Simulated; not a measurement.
**A basis-limit estimate, worked out**

The pair of CO (SMILES [C-]#[O+], atoms 1–2) and CH$_{3}$Cl (SMILES CCl, atoms 3–7), both closed shells, in one local arrangement (a lower one may exist), relaxed at PBE0-D4/def2-TZVP:

```
7
angstrom
C 0.0166 0.2920 -2.9204
O 0.8739 -0.1651 -2.3544
C -0.0624 -0.0868 1.1211
Cl -1.4603 0.6558 0.3214
H -0.3961 -0.9808 1.6424
H 0.3538 0.6287 1.8262
H 0.6746 -0.3437 0.3637
```

Both fragments are computed in the basis of the whole pair.

Basis: def2-TZVPPD and def2-QZVPPD; cores frozen in the correlated methods.

Energies in eV:

| quantity | pair | first fragment | second fragment |
| --- | --- | --- | --- |
| Hartree–Fock, triple zeta (X = 3) | -16651.40446 | -3069.06646 | -13582.34083 |
| Hartree–Fock, quadruple zeta (X = 4) | -16651.91951 | -3069.19429 | -13582.72811 |
| MP2 correlation, X = 3 | -19.88593 | -9.63365 | -10.21756 |
| MP2 correlation, X = 4 | -21.37864 | -10.32292 | -11.01593 |
| CCSD(T) correlation, X = 3 | -21.71774 | -10.18862 | -11.49212 |

Problem. Work out the interaction energy at the basis limit: extrapolate Hartree–Fock as E(X) = E∞ + A exp(−7.88 √X) and the MP2 correlation as E(X) = E∞ + B X^−2.97 (the exponents that Neese and Valeev fitted for def2-TZVPP and QZVPP, reused here for the diffuse sets), then add CCSD(T) − MP2 in triple zeta.

Solution. Each step is linear, so take the differences first (pair − first fragment − second fragment): Hartree–Fock 0.00283 (X = 3) and 0.00289 (X = 4); MP2 correlation -0.03472 and -0.03979; CCSD(T) correlation -0.03700.
Two points give E∞ = E(4) + w [E(4) − E(3)], with w = 1/(exp(7.88 (2 − √3)) − 1) = 0.1377 for Hartree–Fock and w = 1/((4/3)^2.97 − 1) = 0.7407 for the correlation.
Hartree–Fock: 0.00289 + 0.1377 × 0.00006 = 0.0029 eV.
MP2 correlation: -0.03979 + 0.7407 × (-0.00507) = -0.0435 eV.
CCSD(T) − MP2: -0.03700 − (-0.03472) = -0.0023 eV.
Sum: 0.0029 + (-0.0435) + (-0.0023) = -0.0429 eV, or -0.99 kcal/mol. Plain CCSD(T) in triple zeta gives -0.0342 eV, so the larger basis shifts the result by -0.0087 eV.

No T1 diagnostic of these runs exceeds 0.020.

For scale, one of the runs: CCSD(T)/def2-TZVPPD, 216 basis functions, launched by `dft run in.yaml --threads 4 --pin off --events-out ev --progress --plain --max-ram 9574MiB`. Hardware: 4 CPU threads of an Arm Neoverse V1, shared host. Wall time 53 s; peak host memory 3.2 GiB.
